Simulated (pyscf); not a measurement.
One addition across a multiple bond or ene-type step on the singlet surface with elements of a group swapped. ωB97M-D3(BJ)/def2-TZVP, kcal/mol, from the separated reactants. PySCF, gas phase, ωB97X-D3(BJ)/def2-SVP geometries.

```json
[
 {"step": "Cl–Al(Cl)–Cl + H₂C=CH₂ → Cl–CH₂–CH₂–Al(Cl)–Cl", "barrier": "10.6", "reaction energy": "+8.9", "imaginary mode (i cm⁻¹)": "289"},
 {"step": "F–Ga(F)–F + H₂C=CH₂ → F–CH₂–CH₂–Ga(F)–F", "barrier": "[?]", "reaction energy": "[?]", "imaginary mode (i cm⁻¹)": "351"}
]
```

Question: What belongs in the gaps?

Answer: 
- F–Ga(F)–F + H₂C=CH₂ → F–CH₂–CH₂–Ga(F)–F, barrier: 1.7
- F–Ga(F)–F + H₂C=CH₂ → F–CH₂–CH₂–Ga(F)–F, reaction energy: -5.5

Row 1: On the reactant side the descent ends in a bound adduct, 16.7 kcal/mol under the separated species and 23.6 kcal/mol under the saddle at ωB97X-D3(BJ)/def2-TZVP. Row 2: On the reactant side the descent ends in a bound adduct, 20.0 kcal/mol under the separated species and 18.5 kcal/mol under the saddle at ωB97X-D3(BJ)/def2-TZVP. In both products the halogen on carbon also coordinates the metal, closing a ring, and the reaction energies include this contact. Each row is the saddle that its search found. Elements up to Kr have no core potential and no relativistic terms here.
